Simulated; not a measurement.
Born–Oppenheimer molecular dynamics of AlFH2O (5 atoms, charge 0, multiplicity 1). It starts at the highest image of a converged band. Of that band: Neighbouring images differ by up to 1.3 eV, so the band resolves the path poorly. A vibrational analysis at the climbing image gives one clearly imaginary mode, 1424i cm⁻¹: a first-order saddle point.

All numbers below come from RKS B3LYP-D4/def2-SVP.

```yaml
ensemble: NVE (velocity Verlet)
time_step: 0.5 fs
steps_asked: 200
starting_velocities_drawn_for: 300 K
seed: 2297
```

First frame:

```xyz
5
Properties=species:S:1:pos:R:3
Al 0.201 0.202 -0.405
O 0.787 0.044 1.319
H 0.667 -0.488 2.131
H 1.712 -0.156 0.336
F -1.453 0.117 -0.628
```

(1) How far do the bonds stretch over the last three quarters of this one trajectory? (Pairs bonded in most of those frames.)

Answers

(1) 
| bond | mean (Å) | spread (Å) | shortest | longest |
| --- | --- | --- | --- | --- |
| Al1–F5 | 1.709 | 0.055 | 1.63 | 1.79 |
| O2–H3 | 0.985 | 0.045 | 0.90 | 1.07 |
| O2–H4 | 1.001 | 0.086 | 0.86 | 1.14 |

Mean temperature of the second half: 2221 K. The conserved energy stayed within 2.3 meV per atom of its start (net change -0.46 meV per atom), so the integration is sound. The kinetic energy rose, since the run started high on the potential surface and went downhill. It ends in pieces (AlF + H2O), so much of that is their flight and rotation, not heat. A run of 0.1 ps of so small a system gives no equilibrium averages. The orbitals stay closed-shell, which can raise the energy where a bond breaks towards radicals; this wasn't checked here.

Run time: 5.8 min on 1 thread of Arm Neoverse N1, with other jobs on the host, peak memory 0.099 GiB.
